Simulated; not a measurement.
A made-up structure of C₃H₃O (charge +1), singlet:

```xyz
7
angstrom
C -1.6980 0.0650 -0.3929
C -0.5587 0.1063 0.0059
C 0.7187 0.1961 0.5226
O 1.7505 -0.3208 0.0008
H -2.7076 0.0227 -0.7556
H -0.2620 -0.6703 -0.6517
H 1.5836 -0.8106 -0.8283
```

It is relaxed with PBE-D4/def2-SVP and then PBE0-D4/def2-TZVP. Atoms count as bonded within 1.22 times the sum of their covalent radii (H–H: 0.88 Å). The end point is not checked to be a true minimum.

Task: Does its bonding change? (A judgement: the text doesn't fix the answer.)

Result: Computed: Yes. Formed: C1–C3; broken: none.

Where it ends: The first stage lowers the energy by 5.06 eV in 44 steps. It ends as C₃H₃O ([OH][C]1[CH][CH]1), total charge +1:
| atom | x (Å) | y (Å) | z (Å) |
| --- | --- | --- | --- |
| C1 | -1.0422 | 0.1274 | -0.5480 |
| C2 | -0.7354 | -1.1162 | -0.1129 |
| C3 | 0.2566 | -0.1835 | -0.2343 |
| O4 | 1.4924 | 0.0704 | -0.1057 |
| H5 | -1.8000 | 0.8206 | -0.8889 |
| H6 | -1.0756 | -2.1123 | 0.1374 |
| H7 | 1.7307 | 0.9822 | -0.3470 |

Labels in which every atom is bracketed show which atoms are joined, not bond orders.

For scale, one of the runs: PBE0-D4/def2-TZVP relaxation, 142 basis functions, launched by `dft run in.yaml --threads 2 --pin off --events-out ev --progress --plain --max-ram 4352MiB`. Hardware: 2 CPU threads of an Arm Neoverse V1, shared host. Wall time about 16 s.
